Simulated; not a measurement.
Program: an electronic-structure code.

C3H3NO (`c1cnoc1`) at its PBE0-D4/def2-TZVP geometry, where that method's forces vanish. Total charge 0; spin multiplicity 1.

| atom | x (Å) | y (Å) | z (Å) |
| --- | --- | --- | --- |
| C1 | -0.3997 | 0.5424 | -0.3940 |
| C2 | -0.7768 | -0.7628 | 0.0036 |
| N3 | 0.1753 | -1.3701 | 0.6522 |
| O4 | 1.2171 | -0.4780 | 0.7028 |
| C5 | 0.8619 | 0.6459 | 0.0808 |
| H6 | -0.9709 | 1.2743 | -0.9387 |
| H7 | -1.7107 | -1.2801 | -0.1612 |
| H8 | 1.6039 | 1.4284 | 0.0545 |

(1) For each bond, give half the difference of the two atoms' forces along it (eV/Å; positive pushes the atoms apart) under PBE-D4, r2SCAN-D4, B3LYP-D4, ωB97M-V in def2-TZVPP. (Estimate.)

Results:

(1) The calculation gave: 
```tsv
bond	length (Å)	PBE-D4	r2SCAN-D4	B3LYP-D4	ωB97M-V
C1–C2	1.416	-0.06	-0.03	0.15	0.23
C1–C5	1.352	0.33	0.18	0.13	-0.06
C1–H6	1.076	-0.06	-0.11	-0.14	-0.12
C2–N3	1.302	0.68	0.34	0.16	-0.06
C2–H7	1.080	-0.11	-0.15	-0.22	-0.15
N3–O4	1.372	0.64	0.56	0.50	0.25
O4–C5	1.333	0.53	0.30	0.28	0.16
C5–H8	1.079	-0.19	-0.22	-0.26	-0.11
```

B3LYP here is the variant with VWN-RPA as its local correlation; programs differ in this.

Wall times of runs on this molecule (8 atoms): PBE-D4/def2-TZVPP single point, 1.2 s; B3LYP-D4/def2-TZVPP single point, 1.6 s; wB97M-V/def2-TZVPP single point, 4.5 s; PBE0-D4/def2-TZVP vibrational analysis, 50 s. They ran on 4 threads of Arm Neoverse V2. The hosts were shared with other jobs. The program was a development build.
